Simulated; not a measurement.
A set of related cells and their lattice constants.

Cell A: Cu3N (Pm-3m), 4 atoms in the cell; spin state with PBE: run without spin, k-point mesh 12×12×12 on the run's own vectors.
```
Cu3N
1.0
    3.82702     0.00000     0.00000
    0.00000     3.82702     0.00000
    0.00000     0.00000     3.82702
Cu N
3 1
Cartesian
  0.00000   0.00000   1.91351
  1.91351   0.00000   0.00000
  0.00000   1.91351   0.00000
  0.00000   0.00000   0.00000
```

Cell B: Cu3PdN (anti-perovskite, Pm-3m), 5 atoms in the cell; this is a cell whose start was taken from, or built on, an entry of a structure database, and that this text hasn't matched to a measured one; spin state with PBE: run without spin, k-point mesh 12×12×12 on the run's own vectors.
```xyz
5
Lattice="3.8853 0.0000 0.0000 0.0000 3.8853 0.0000 0.0000 0.0000 3.8853" Properties=species:S:1:pos:R:3 pbc="T T T"
Cu     1.9426     0.0000     0.0000
Cu     0.0000     1.9426     0.0000
Cu     0.0000     0.0000     1.9426
Pd     1.9426     1.9426     1.9426
N      0.0000     0.0000     0.0000
```

Computed with an electronic-structure code (plane waves, PAW), its PAW set soft_1. Each column's cells are at rest at that level. Cells are local rest points, mostly with their start's symmetry. The d electrons get no Hubbard U. The meshes named are those of the closing points. Distinct lengths of the conventional cell; for sheets those of the run's cell.

Values (Å):

| cell | PBE |
|---|---|
| A | 3.827 |
| B | 3.885 |

With PBE the first length of B exceeds that of A by 0.058 Å.

The program is a first-principles code.
